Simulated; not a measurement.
The gradient vanishes at this geometry of CH3O.

```xyz
5

C     -0.0470     0.0153    -0.0312
O      1.3019    -0.2552    -0.0826
H     -0.3274    -0.1153     1.0308
H     -0.2824     1.0531    -0.3030
H     -0.6453    -0.6978    -0.6140
```
Charge 0, spin multiplicity 2.

**Question.** Minimum or saddle, according to frozen-core CCSD(T)/def2-TZVP, unrestricted?

**Answer.** Minimum. Vibrational wavenumbers (cm⁻¹): 773, 968, 1112, 1398, 1400, 1526 (the lowest ones). At this point <S²> of the reference = 0.76.
